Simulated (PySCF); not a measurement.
Calibrating a computed proton affinity (−ΔH)

Energies: ωB97X-D3(BJ)/def2-TZVP (PySCF, density fitting, integration grid level 2) on PBE0-D3(BJ)/def2-SVP structures. ωB97X-D3(BJ) is ωB97X-V with D3(BJ) in place of VV10. Zero-point and thermal terms (298.15 K, 1 bar) come from unscaled PBE0-D3(BJ)/def2-SVP harmonic frequencies, with soft modes damped to free rotors in the entropy.

| molecule | computed / kJ/mol | measured / kJ/mol |
| --- | --- | --- |
| `O=C=O` (CO2) | 543 | 541 |
| carbon disulfide, `S=C=S` (CS2) | 692 | 682 |
| dimethyl disulfide, `CSSC` (C2H6S2) | 818 | ? |
| thiophene, `c1ccsc1` (C4H4S) | 829 | 815 |
| thietane, `C1CSC1` (C3H6S) | 846 | 835 |
| `CCSC` (C3H8S) | 857 | 846 |

**Question.** Fit a straight line to the complete rows and predict the measured value of dimethyl disulfide, `CSSC` (C2H6S2).

**Answer.** measured = 12.9 + 0.9701·computed (5 points, rms 2 kJ/mol, correlation 1.000). At 818 this gives 806 kJ/mol; the measured value is 815 kJ/mol, so the fit is off by 9.

Measured values: NIST Chemistry WebBook, evaluated or the median of agreeing entries.

(dimethyl disulfide) Run with `OMP_NUM_THREADS=1 python redox_run.py task.json out` on 1 thread of Arm Neoverse V1, a shared host. Structures, frequencies and single points: 4.4 min of wall time.
